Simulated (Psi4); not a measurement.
# H2S2 (SMILES SS): B3LYP/6-31G(d) (Cartesian functions)

What is the energy change on altering one bond length of H2S2 at B3LYP/6-31G* (Cartesian functions)? 

Program for the calculation: Psi4 1.11.

## (1) Starting point

H2S2 has 4 atoms, charge 0, and is taken as a singlet. SMILES: `SS`. Geometry: relaxed at PBE0-D4/def2-TZVP.

Bond lengths: S1–S2 2.046 Å, S1–H3 1.347 Å, S2–H4 1.347 Å. Angles: S1–S2–H4 98.6°, S2–S1–H3 98.6°.

## (2) The energy at B3LYP/6-31G(d) (Cartesian functions)

job.in reads:

```
memory 2200 mb

molecule system {
  0 1
  S      1.48245235    -1.49139075     0.31499845
  S      0.11379931     2.11944123     0.12729195
  H     -0.42598206    -2.55602466     1.61926852
  H     -1.17028849     1.92799308    -2.06159672
  units au
  symmetry c1
  no_reorient
  no_com
}

set {
  basis 6-31G*
  puream false
  e_convergence 1e-09
  d_convergence 1e-08
  scf_type pk
  dft_radial_points 99
  dft_spherical_points 590
}

energy_value = energy('b3lyp')
```

Launch:

```bash
$ psi4 -n 1 job.in job.out
```

job.out:

```text
[...]
  Running in c1 symmetry.
[...]
  Nuclear repulsion =   85.443143548822519
[...]
  Multiplicity = 1
[...]
  Nalpha       = 17
  Nbeta        = 17
[...]
    Number of basis functions: 42
[...]
   @RKS iter   1:  -797.52428199862607   -6.67349e-02   6.36101e-03 ADIIS/DIIS
[...]
   @RKS iter   9:  -797.57083682512416   -2.72848e-12   4.54306e-09 DIIS
[...]
    Orbital Energies [Eh]
    ---------------------
    Doubly Occupied:
       1A    -88.906981     2A    -88.906969     3A     -7.971610
       4A     -7.971588     5A     -5.937071     6A     -5.936906
       7A     -5.932725     8A     -5.932675     9A     -5.925106
      10A     -5.925105    11A     -0.820892    12A     -0.678605
      13A     -0.467299    14A     -0.413814    15A     -0.362419
      16A     -0.268087    17A     -0.267274
[...]
  @RKS Final Energy:  -797.57083682512416
   => Energetics <=
    Nuclear Repulsion Energy =             85.4431435488225191
    One-Electron Energy =               -1270.9151124258823984
    Two-Electron Energy =                 429.8921071678678913
    DFT Exchange-Correlation Energy =     -41.9909751159322084
    Empirical Dispersion Energy =           0.0000000000000000
    VV10 Nonlocal Energy =                  0.0000000000000000
    Total Energy =                       -797.5708368251242746
[...]
 Multipole Moments:
 ------------------------------------------------------------------------------------
     Multipole            Electronic (a.u.)      Nuclear  (a.u.)        Total (a.u.)
 ------------------------------------------------------------------------------------
 L = 1.  Multiply by 2.5417464519 to convert [e a0] to [Debye]
 Dipole X            :        -24.4805835           23.9437560           -0.5368275
 Dipole Y            :         -9.6319891            9.4207761           -0.2112130
 Dipole Z            :         -6.7830646            6.6343182           -0.1487464
 Magnitude           :                                                    0.5957518
[...]
```

Run time: 6.3 s. Hardware: 1 thread of AMD EPYC 7R43 (Zen 3), shared host; peak memory 0.45 GiB.

## (3) The distorted shape, same level

input.json reads:

```json
{
  "schema_name": "qcschema_input",
  "schema_version": 1,
  "molecule": {
    "schema_name": "qcschema_molecule",
    "schema_version": 2,
    "symbols": ["S", "S", "H", "H"],
    "geometry": [2.50971125, -1.33823412, 2.06608859, 1.14105821, 2.27259787, 1.8783821, 0.60127684, -2.40286803, 3.37035867, -1.17028849, 1.92799308, -2.06159672],
    "molecular_charge": 0,
    "molecular_multiplicity": 1,
    "fix_symmetry": "c1",
    "fix_com": true,
    "fix_orientation": true
  },
  "driver": "energy",
  "model": {
    "method": "b3lyp",
    "basis": "6-31G*"
  },
  "keywords": {
    "reference": "rks",
    "puream": false,
    "e_convergence": 1e-09,
    "d_convergence": 1e-08,
    "scf_type": "pk",
    "dft_radial_points": 99,
    "dft_spherical_points": 590
  }
}
```

Launch:

```bash
$ psi4 --qcschema input.json -n 1 --memory 2200MB
```

stdout:

```text
[...]
  Running in c1 symmetry.
[...]
  Nuclear repulsion =   81.868102920089342
[...]
  Multiplicity = 1
[...]
  Nalpha       = 17
  Nbeta        = 17
[...]
    Number of basis functions: 42
[...]
   @RKS iter   1:  -797.31785063516645   -1.12424e-01   8.82468e-03 DIIS/ADIIS
[...]
   @RKS iter  12:  -797.46045206852875   -2.27374e-12   3.52486e-09 DIIS
[...]
    Orbital Energies [Eh]
    ---------------------
    Doubly Occupied:
       1A    -88.932182     2A    -88.931156     3A     -7.994969
       4A     -7.989444     5A     -5.959461     6A     -5.955521
       7A     -5.954656     8A     -5.952832     9A     -5.950131
      10A     -5.942316    11A     -0.820376    12A     -0.655786
      13A     -0.452056    14A     -0.378779    15A     -0.351430
      16A     -0.266877    17A     -0.259977
[...]
  @RKS Final Energy:  -797.46045206852875
   => Energetics <=
    Nuclear Repulsion Energy =             81.8681029200893420
    One-Electron Energy =               -1263.3863425580182138
    Two-Electron Energy =                 425.9194383168651257
    DFT Exchange-Correlation Energy =     -41.8616507474650277
    Empirical Dispersion Energy =           0.0000000000000000
    VV10 Nonlocal Energy =                  0.0000000000000000
    Total Energy =                       -797.4604520685287525
[...]
 Multipole Moments:
 ------------------------------------------------------------------------------------
     Multipole            Electronic (a.u.)      Nuclear  (a.u.)        Total (a.u.)
 ------------------------------------------------------------------------------------
 L = 1.  Multiply by 2.5417464519 to convert [e a0] to [Debye]
 Dipole X            :        -58.0309723           57.8432997           -0.1876726
 Dipole Y            :        -14.9953875           14.4749450           -0.5204424
 Dipole Z            :        -64.1508115           64.4202930            0.2694815
 Magnitude           :                                                    0.6153873
[...]
```

The result, in JSON:

```text
{
 "driver": "energy",
 "model": {
  "method": "b3lyp",
  "basis": "6-31G*"
 },
 "success": true,
 "return_result": -797.4604520685288,
 "properties": {
  "calcinfo_nbasis": 42,
  "calcinfo_nmo": 42,
  "calcinfo_nalpha": 17,
  "calcinfo_nbeta": 17,
  "calcinfo_natom": 4,
  "nuclear_repulsion_energy": 81.86810292008934,
  "return_energy": -797.4604520685288,
  "scf_one_electron_energy": -1263.3863425580182,
  "scf_two_electron_energy": 425.9194383168651,
  "scf_xc_energy": -41.86165074746503,
  "scf_dipole_moment": [-0.18767256680524014, -0.5204424150546689, 0.26948148762862445],
  "scf_total_energy": -797.4604520685288,
  "scf_iterations": 12
 }
}
```

Wall time 7.2 s (1 thread of AMD EPYC 7R43 (Zen 3), shared host); peak memory 0.45 GiB.

## (4) What came out

Level: B3LYP/6-31G* (Cartesian functions).

```
                                                         quantity          value
                                        first shape: total energy  -797.57084 Eh
                                       first shape: dipole moment         1.51 D
                                         first shape: HOMO energy       -7.27 eV
                                         first shape: LUMO energy       -1.11 eV
                                       first shape: HOMO–LUMO gap        6.17 eV
                                    distorted shape: total energy  -797.46045 Eh
                                   distorted shape: dipole moment         1.56 D
                                     distorted shape: HOMO energy       -7.07 eV
                                     distorted shape: LUMO energy       -4.08 eV
                                   distorted shape: HOMO–LUMO gap        3.00 eV
energy change with the S2–H4 bond stretched from 1.347 to 2.424 Å       3.004 eV
```

One bond (distorted shape) is far stretched, which a spin-restricted single reference describes badly; a broken-symmetry solution may lie lower. With the S2–H4 bond stretched from 1.347 to 2.424 Å the energy rises by 3.00 eV (69 kcal/mol). The first shape isn't relaxed at this level, so the change isn't measured from a minimum. A restricted reference can't describe the breaking bond well at this length.
